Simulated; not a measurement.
Ideal-gas functions of `FBS` at 400 K and 1 bar, from a frequency run at PBE0-D4/def2-TZVP.

Molar mass 63.89 g/mol, point group Cs (symmetry number 1), electronic degeneracy 1, moments of inertia 9.579, 92.967, 102.545 u Å². Harmonic wavenumbers (cm⁻¹, unscaled): 347, 429, 742, 836, 885, 1097, 1324, 2650, 2728.

Use S(trans) = R[1.5 ln M + 2.5 ln T − 1.1517]; rotational temperatures θ = 24.2544 K / I; S(rot) = R[ln(√π/σ · √(T³/θAθBθC)) + 1.5]; for each mode x = 1.438777 ν̃/T, S = R[x/(eˣ − 1) − ln(1 − e⁻ˣ)] and H = RT x/(eˣ − 1); 1 cm⁻¹ = 0.0119627 kJ/mol; R = 8.31446 J/(mol·K).

Q: By hand: the entropy, in J/(mol·K).

A: Translation 166.8. Rotation: θ = 2.532, 0.2609, 0.2365 K, giving 99.7. Vibration, mode by mode: 6.99, 5.49, 2.25, 1.72, 1.50, 0.81, 0.41, 0.01, 0.00, in all 19.2. Electronic 0.0. Sum 285.7 J/(mol·K).

Q: By hand: H − E and G − E in kJ/mol, counted from the electronic energy.

A: Zero-point energy ½ × 11038 × 0.0119627 = 66.0; thermal vibration 5.1; translation, rotation and pV give 4 RT = 13.3. H − E = 84.4 kJ/mol, and G − E = 84.4 − 400 × 285.7/1000 = -29.9 kJ/mol.

Vibration gives 7 % of the entropy. The sum counts one conformer and one mirror image; others add a mixing term.

Wall times of runs on this molecule (5 atoms): PBE0-D4/def2-TZVP relaxation, 3.8 s; PBE0-D4/def2-TZVP vibrational analysis, 15 s. They ran on 2 threads (processor not recorded). The program was a development build.
